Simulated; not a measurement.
# A barrier at the coupled-cluster level

Start structure (CH4NO, doublet), relaxed at PBE0-D4/def2-TZVP:

```
7
angstrom
O -1.2028 -0.7770 0.0377
C -0.6331 -0.7969 -1.0177
N 1.0782 1.0791 0.9895
H 0.3074 -0.2388 -1.1798
H -1.0277 -1.3769 -1.8747
H 0.2028 0.5676 1.1622
H 1.2751 1.5429 1.8826
```

The step: CH₂O ([CH2][O]) + NH₂ → CH₄NO ([CH2][O][NH2]); bonds formed: O1–N3. Program: an electronic-structure code. Basis: def2-TZVPP and def2-QZVPP. Cores are frozen in the correlated methods; orbitals are unrestricted. Extrapolation: Hartree–Fock as exp(−7.88 √X), correlation as X^−2.97. Energies below are by CCSD(T) at an estimated basis limit (MP2 extrapolated from triple and quadruple zeta, plus CCSD(T) − MP2 in triple zeta).

(1) What are the electronic barrier and the energy of the step, from the start structure to the end structure? (An estimate is asked for; the value comes from the calculation.)

The T1 diagnostic stays at or below 0.040. ⟨S²⟩ of the unrestricted Hartree–Fock references: 0.76 to 1.04 (a pure state has 0.75). The unrestricted reference is spin-contaminated, which hurts MP2 most.

Answers

(1) By the calculation: Barrier 1.310 eV; step energy 0.871 eV (uphill); reverse barrier, their difference, 0.439 eV. Barrier and step energy count from the start structure, the reverse barrier from the end structure.

The saddle point: One imaginary mode of 740i cm⁻¹.
```
 pair  start (Å)  saddle (Å)  end (Å)
O1–N3       3.09        1.70     1.42
```

Zero-point energy (harmonic, PBE0-D4): ZPE is 1.319 eV at the start and 1.388 eV at the saddle, so the barrier goes from 1.310 to 1.379 eV.

Labels in which every atom is bracketed show which atoms are joined, not bond orders.

For scale, one of the runs: CCSD(T)/def2-TZVPP, 149 basis functions, launched by `dft run in.yaml --threads 2 --pin off --events-out ev --progress --plain --max-ram 4352MiB`. The run took 81 s on 2 CPU threads of an Arm Neoverse V2 (shared host), with 2.4 GiB of host memory at its peak.
